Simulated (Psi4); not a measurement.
**UB3LYP/6-31G(d) (Cartesian functions) run of CH3BCl (SMILES C[B]Cl)**

Aim: the vertical ionisation energy of CH3BCl at UB3LYP/6-31G* (Cartesian functions), from 2 runs. 

The results are computed with Psi4 1.11.

2 further runs of the same task are left out: 2 that didn't finish.

### 1 Starting point

The species is CH3BCl (6 atoms), meant as a doublet with charge 0. SMILES: `C[B]Cl`. The coordinates come from a PBE0-D4/def2-TZVP relaxation.

Bond lengths: C1–B2 1.544 Å, B2–Cl3 1.727 Å, C1–H4 1.099 Å, C1–H5 1.095 Å, C1–H6 1.091 Å. Angles: C1–B2–Cl3 126.1°, B2–C1–H4 106.5°, B2–C1–H5 113.2°, B2–C1–H6 113.0°, H4–C1–H5 107.2°, H4–C1–H6 106.6°, H5–C1–H6 109.9°.

### 2 Energy and forces at UB3LYP/6-31G(d) (Cartesian functions)

Contents of calc.dat:

```
memory 2200 MB

molecule {
  0 2
  C
  B 1 1.543797
  Cl 2 1.72746 1 126.06889
  H 1 1.099341 2 106.46066 3 -89.20157
  H 1 1.094721 4 107.2451 2 -121.46559
  H 1 1.091132 5 109.94783 4 115.48294
  units angstrom
  symmetry c1
}

set basis 6-31G*
set reference uks
set puream false
set e_convergence 1e-09
set d_convergence 1e-08
set scf_type pk
set dft_radial_points 99
set dft_spherical_points 590
set maxiter 100

E, wfn = gradient('b3lyp', return_wfn=True)
oeprop(wfn, 'QUADRUPOLE', 'MULLIKEN_CHARGES', 'MAYER_INDICES', title='B3LYP')
```

Started as:

```sh
$ psi4 calc.dat calc.out -n 1
```

calc.out:

```text
[...]
  Running in c1 symmetry.
[...]
  Nuclear repulsion =   76.029339868728272
[...]
  Multiplicity = 2
[...]
  Nalpha       = 16
  Nbeta        = 15
[...]
    Number of basis functions: 55
[...]
   @UKS iter   1:  -524.73909373739968   -1.82458e-01   1.10269e-02 DIIS/ADIIS
[...]
   @UKS iter  13:  -524.92871157521586   -3.06954e-12   3.57589e-09 DIIS
[...]
   @S^2 Observed:                7.514885937E-01
[...]
  @UKS Final Energy:  -524.92871157521586
   => Energetics <=
    Nuclear Repulsion Energy =             76.0293398687282718
    One-Electron Energy =                -872.0831017902650046
    Two-Electron Energy =                 302.4449673896210697
    DFT Exchange-Correlation Energy =     -31.3199170433001868
    Empirical Dispersion Energy =           0.0000000000000000
    VV10 Nonlocal Energy =                  0.0000000000000000
    Total Energy =                       -524.9287115752158570
[...]
  -Total Gradient:
     Atom            X                  Y                   Z
    ------   -----------------  -----------------  -----------------
       1       -0.000824932877     0.000687558292     0.002773177791
       2        0.000231695211    -0.008994328698    -0.000745008934
       3       -0.000025774682     0.008562140000    -0.006221826992
       4       -0.001656838293     0.000046425326     0.001170178664
       5        0.001114671049     0.001398660196     0.001830764104
       6        0.001159676193    -0.001693037320     0.001192246948
[...]
 Multipole Moments:
 ------------------------------------------------------------------------------------
     Multipole            Electronic (a.u.)      Nuclear  (a.u.)        Total (a.u.)
 ------------------------------------------------------------------------------------
 L = 1.  Multiply by 2.5417464519 to convert [e a0] to [Debye]
 Dipole X            :         -0.0944287            0.1274951            0.0330664
 Dipole Y            :         -1.9648903            2.0373909            0.0725006
 Dipole Z            :          5.9704850           -6.5415393           -0.5710544
 Magnitude           :                                                    0.5765872
 L = 2.  Multiply by 1.3450342976 to convert [e a0^2] to [Debye ang]
 Quadrupole XX       :        -23.5721020            5.4675700          -18.1045320
 Quadrupole XY       :         -0.4169545            0.4297466            0.0127922
[...]
  Mulliken Charges: (a.u.)
   Center  Symbol    Alpha    Beta     Spin     Total
       1     C     3.29394  3.29412 -0.00018 -0.58806
       2     B     2.87657  1.95758  0.91899  0.16586
       3    CL     8.57514  8.53068  0.04447 -0.10582
       4     H     0.41140  0.41000  0.00140  0.17860
       5     H     0.43037  0.39782  0.03255  0.17181
       6     H     0.41259  0.40981  0.00278  0.17760
   Total alpha = 16.00000, Total beta = 15.00000, Total charge =  0.00000
  Mayer Bond Indices:
[...]
```

Run time: 21 s. Hardware: 1 thread of AMD EPYC 7R43 (Zen 3), shared host; peak memory 0.7 GiB.

### 3 The singlet cation at the same level

Contents of calc.inp:

```
memory 2200 MB

molecule system {
  1 1
  C     -0.289900     0.325200    -0.312400
  B      0.195300    -1.059500     0.167700
  Cl     1.467800    -1.355700     1.297800
  H     -1.073500     0.641700     0.390700
  H      0.494200     1.088800    -0.289700
  H     -0.752000     0.295400    -1.300400
  units angstrom
  symmetry c1
}

set {
  basis                6-31G*
  puream               false
  e_convergence        1e-09
  d_convergence        1e-08
  scf_type             pk
  dft_radial_points    99
  dft_spherical_points 590
}

result, w = gradient('b3lyp', return_wfn=True)
```

Started as:

```sh
$ psi4 -n 1 calc.inp calc.out
```

calc.out:

```text
[...]
  Running in c1 symmetry.
[...]
  Nuclear repulsion =   76.029351716677795
[...]
  Multiplicity = 1
[...]
  Nalpha       = 15
  Nbeta        = 15
[...]
    Number of basis functions: 55
[...]
   @RKS iter   1:  -524.46596257241015    9.06739e-02   1.03850e-02 DIIS/ADIIS
[...]
   @RKS iter  11:  -524.63581526292080   -6.02540e-12   7.36392e-09 DIIS
[...]
    Orbital Energies [Eh]
    ---------------------
    Doubly Occupied:
       1A   -101.839858     2A    -10.428789     3A     -9.755147
       4A     -7.517094     5A     -7.510350     6A     -7.510203
       7A     -7.166306     8A     -1.120986     9A     -0.961023
      10A     -0.746296    11A     -0.664272    12A     -0.655557
      13A     -0.649151    14A     -0.604361    15A     -0.593884
[...]
  @RKS Final Energy:  -524.63581526292080
   => Energetics <=
    Nuclear Repulsion Energy =             76.0293517166777946
    One-Electron Energy =                -863.7557485285556140
    Two-Electron Energy =                 294.1200752129640250
    DFT Exchange-Correlation Energy =     -31.0294936640069423
    Empirical Dispersion Energy =           0.0000000000000000
    VV10 Nonlocal Energy =                  0.0000000000000000
    Total Energy =                       -524.6358152629208007
[...]
 Multipole Moments:
 ------------------------------------------------------------------------------------
     Multipole            Electronic (a.u.)      Nuclear  (a.u.)        Total (a.u.)
 ------------------------------------------------------------------------------------
 L = 1.  Multiply by 2.5417464519 to convert [e a0] to [Debye]
 Dipole X            :          2.5217620           -3.5303973           -1.0086354
 Dipole Y            :         -4.6693029            4.9722252            0.3029223
 Dipole Z            :          2.2951972           -3.1260542           -0.8308570
 Magnitude           :                                                    1.3414286
[...]
  -Total Gradient:
     Atom            X                  Y                   Z
    ------   -----------------  -----------------  -----------------
       1        0.029996246176     0.026305944162     0.016807890138
       2       -0.066082216903    -0.049522774366    -0.050337000267
       3        0.039324789074     0.020243600143     0.032181767661
       4        0.003730722641     0.000634570670    -0.001940956654
       5       -0.009781810651     0.007256779841    -0.000744018539
       6        0.002807973659    -0.004920721284     0.004026603700
[...]
```

Run time: 13 s. Hardware: 1 thread of AMD EPYC 7R43 (Zen 3), shared host; peak memory 0.7 GiB.

### 4 Summary of results

Level: UB3LYP/6-31G* (Cartesian functions).

```
                                          quantity          value
                      doublet CH3BCl: total energy  -524.92871 Eh
                     doublet CH3BCl: dipole moment         1.47 D
doublet CH3BCl: HOMO energy (highest over α and β)       -5.17 eV
 doublet CH3BCl: LUMO energy (lowest over α and β)       -1.25 eV
                              doublet CH3BCl: ⟨S²⟩          0.751
          doublet CH3BCl: largest force on an atom     0.544 eV/Å
                      singlet cation: total energy  -524.63582 Eh
                       singlet cation: HOMO energy      -16.16 eV
                       singlet cation: LUMO energy      -10.52 eV
                     singlet cation: HOMO–LUMO gap        5.64 eV
          singlet cation: largest force on an atom     4.973 eV/Å
vertical ionisation energy (to the singlet cation)       7.970 eV
```

In words: Removing an electron at fixed nuclei costs 7.97 eV (184 kcal/mol). The largest force (doublet CH3BCl) is 0.54 eV/Å: the shape isn't a stationary point for this species at this level. Only the singlet of the ionised species was computed; a triplet could lie lower.
